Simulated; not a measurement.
# Molecular dynamics of CH$_{5}$O

Input:

```yaml
crystal:
  periodic: [false, false, false]
  atoms:
    - { symbol: H, position_ang: [-0.869422, -0.330221, -0.480319] }
    - { symbol: C, position_ang: [0.21448, -0.241771, 0.292199] }
    - { symbol: O, position_ang: [1.119126, 0.648495, -0.210381] }
    - { symbol: H, position_ang: [-1.657927, -0.365003, -1.063866] }
    - { symbol: H, position_ang: [0.617588, -1.262423, 0.257213] }
    - { symbol: H, position_ang: [-0.216124, 0.007135, 1.278239] }
    - { symbol: H, position_ang: [0.792279, 1.543788, -0.072886] }
magnetization:
  spin_polarized: true
  initial_magnetization: 1
basis:
  gaussian: { orbitals: def2-SVP }
hamiltonian:
  xc: pbe0
md:
  timestep: 0.5
  n_steps: 200
  ensemble: nve
  temperature: 100.0
  initial_velocities: maxwell_boltzmann
  seed: 8447
```

Command:

```bash
$ dft run input.yaml --threads 1 --pin off --max-ram 2048MiB --backend cpu --events-out ev --progress --plain --runs-dir out
```

It starts at the highest image of a converged band, a first-order saddle point between two minima.

Output, in part (one step line in 7, the closing report, with atoms numbered from 0):

```
md step     0: t =     0.00 fs  T =   100.0 K  F+E_penalty+E_count = -3156.29010583 eV  E_kin = 0.064630 eV  conserved = -3156.22547583 eV  (24 SCF iters)
md step     7: t =     3.50 fs  T =    70.9 K  F+E_penalty+E_count = -3156.27119515 eV  E_kin = 0.045838 eV  conserved = -3156.22535736 eV  (24 SCF iters)
md step    14: t =     7.00 fs  T =    49.0 K  F+E_penalty+E_count = -3156.25688155 eV  E_kin = 0.031640 eV  conserved = -3156.22524158 eV  (25 SCF iters)
md step    21: t =    10.50 fs  T =    95.5 K  F+E_penalty+E_count = -3156.28699892 eV  E_kin = 0.061695 eV  conserved = -3156.22530370 eV  (26 SCF iters)
md step    28: t =    14.00 fs  T =   173.2 K  F+E_penalty+E_count = -3156.33724067 eV  E_kin = 0.111963 eV  conserved = -3156.22527798 eV  (24 SCF iters)
md step    35: t =    17.50 fs  T =   291.7 K  F+E_penalty+E_count = -3156.41391463 eV  E_kin = 0.188502 eV  conserved = -3156.22541267 eV  (25 SCF iters)
md step    42: t =    21.00 fs  T =   433.9 K  F+E_penalty+E_count = -3156.50597180 eV  E_kin = 0.280441 eV  conserved = -3156.22553090 eV  (30 SCF iters)
md step    49: t =    24.50 fs  T =   585.2 K  F+E_penalty+E_count = -3156.60375318 eV  E_kin = 0.378232 eV  conserved = -3156.22552105 eV  (26 SCF iters)
md step    56: t =    28.00 fs  T =   679.4 K  F+E_penalty+E_count = -3156.66448803 eV  E_kin = 0.439066 eV  conserved = -3156.22542234 eV  (26 SCF iters)
md step    63: t =    31.50 fs  T =   692.9 K  F+E_penalty+E_count = -3156.67312010 eV  E_kin = 0.447798 eV  conserved = -3156.22532184 eV  (25 SCF iters)
md step    70: t =    35.00 fs  T =   693.2 K  F+E_penalty+E_count = -3156.67327874 eV  E_kin = 0.448007 eV  conserved = -3156.22527201 eV  (25 SCF iters)
md step    77: t =    38.50 fs  T =   712.9 K  F+E_penalty+E_count = -3156.68608901 eV  E_kin = 0.460757 eV  conserved = -3156.22533193 eV  (25 SCF iters)
md step    84: t =    42.00 fs  T =   708.6 K  F+E_penalty+E_count = -3156.68331553 eV  E_kin = 0.457961 eV  conserved = -3156.22535462 eV  (26 SCF iters)
md step    91: t =    45.50 fs  T =   668.0 K  F+E_penalty+E_count = -3156.65697924 eV  E_kin = 0.431728 eV  conserved = -3156.22525138 eV  (26 SCF iters)
md step    98: t =    49.00 fs  T =   654.9 K  F+E_penalty+E_count = -3156.64856380 eV  E_kin = 0.423285 eV  conserved = -3156.22527838 eV  (24 SCF iters)
md step   105: t =    52.50 fs  T =   670.5 K  F+E_penalty+E_count = -3156.65876631 eV  E_kin = 0.433314 eV  conserved = -3156.22545273 eV  (25 SCF iters)
md step   112: t =    56.00 fs  T =   656.3 K  F+E_penalty+E_count = -3156.64967551 eV  E_kin = 0.424183 eV  conserved = -3156.22549290 eV  (25 SCF iters)
md step   119: t =    59.50 fs  T =   631.4 K  F+E_penalty+E_count = -3156.63359526 eV  E_kin = 0.408066 eV  conserved = -3156.22552932 eV  (24 SCF iters)
md step   126: t =    63.00 fs  T =   635.3 K  F+E_penalty+E_count = -3156.63607481 eV  E_kin = 0.410569 eV  conserved = -3156.22550628 eV  (24 SCF iters)
md step   133: t =    66.50 fs  T =   655.4 K  F+E_penalty+E_count = -3156.64900812 eV  E_kin = 0.423554 eV  conserved = -3156.22545437 eV  (25 SCF iters)
md step   140: t =    70.00 fs  T =   648.0 K  F+E_penalty+E_count = -3156.64422435 eV  E_kin = 0.418799 eV  conserved = -3156.22542531 eV  (25 SCF iters)
md step   147: t =    73.50 fs  T =   629.6 K  F+E_penalty+E_count = -3156.63224492 eV  E_kin = 0.406913 eV  conserved = -3156.22533209 eV  (24 SCF iters)
md step   154: t =    77.00 fs  T =   651.8 K  F+E_penalty+E_count = -3156.64665711 eV  E_kin = 0.421273 eV  conserved = -3156.22538430 eV  (25 SCF iters)
md step   161: t =    80.50 fs  T =   669.7 K  F+E_penalty+E_count = -3156.65820271 eV  E_kin = 0.432812 eV  conserved = -3156.22539057 eV  (25 SCF iters)
md step   168: t =    84.00 fs  T =   644.0 K  F+E_penalty+E_count = -3156.64143553 eV  E_kin = 0.416199 eV  conserved = -3156.22523608 eV  (26 SCF iters)
md step   175: t =    87.50 fs  T =   627.5 K  F+E_penalty+E_count = -3156.63071880 eV  E_kin = 0.405559 eV  conserved = -3156.22515956 eV  (24 SCF iters)
md step   182: t =    91.00 fs  T =   652.1 K  F+E_penalty+E_count = -3156.64674671 eV  E_kin = 0.421469 eV  conserved = -3156.22527765 eV  (24 SCF iters)
md step   189: t =    94.50 fs  T =   660.4 K  F+E_penalty+E_count = -3156.65221397 eV  E_kin = 0.426818 eV  conserved = -3156.22539613 eV  (24 SCF iters)
md step   196: t =    98.00 fs  T =   633.1 K  F+E_penalty+E_count = -3156.63455429 eV  E_kin = 0.409140 eV  conserved = -3156.22541381 eV  (24 SCF iters)
md step   200: t =   100.00 fs  T =   622.2 K  F+E_penalty+E_count = -3156.62745527 eV  E_kin = 0.402128 eV  conserved = -3156.22532721 eV  (26 SCF iters)
Total energy: -3156.62748218 eV, -116.0039203310 hartree
Atom 0 at    -5.387767    -1.448656    -2.741356 Å, force     0.327433     0.041336     0.253162 eV/Å
Atom 1 at     0.688630    -0.178422     0.600217 Å, force    -0.688332    -0.542718     0.375595 eV/Å
Atom 2 at     1.299685     0.724085    -0.159543 Å, force     0.557998     1.294907    -0.751735 eV/Å
Atom 3 at    -5.977303    -1.523812    -3.198000 Å, force    -0.327388    -0.041388    -0.253203 eV/Å
Atom 4 at     0.702526    -1.187210     0.165490 Å, force    -0.006812     0.077133     0.242425 eV/Å
Atom 5 at    -0.191219     0.175502     1.149332 Å, force    -0.088336    -0.296662     0.147543 eV/Å
Atom 6 at     1.004503     1.622845     0.065771 Å, force     0.225437    -0.532609    -0.013786 eV/Å
Dipole moment:    -0.232334     0.256855     0.067620 e Å
```

All steps were run. The conserved energy stayed within 0.046 meV per atom of its start (net change 0.021 meV per atom), so the integration is sound. The kinetic energy rose, since the run started high on the potential surface and went downhill. It ends in pieces (CH3O + H2), so much of that is their flight and rotation, not heat. A run of 0.1 ps of so small a system gives no equilibrium averages.

Between its relaxed ends the band would form H1–H4 and break H1–C2. These pairs go: H1–H4 0.98 → 0.75 Å, H1–C2 1.33 → 7.05 Å. In the last frame they stand as after the step (other bonds may differ from the relaxed reactants and products). It ends as CH3O + H2. Pairs count as bonded within 1.25 times the sum of covalent radii (0.12 Å more for H–H).

Last frame:

```xyz
7
Properties=species:S:1:pos:R:3
H -5.388 -1.449 -2.741
C 0.689 -0.178 0.600
O 1.300 0.724 -0.160
H -5.977 -1.524 -3.198
H 0.703 -1.187 0.166
H -0.191 0.175 1.149
H 1.004 1.623 0.066
```

Run time: 4.6 min on 1 thread of Arm Neoverse V2, with other jobs on the host, peak memory 0.11 GiB.
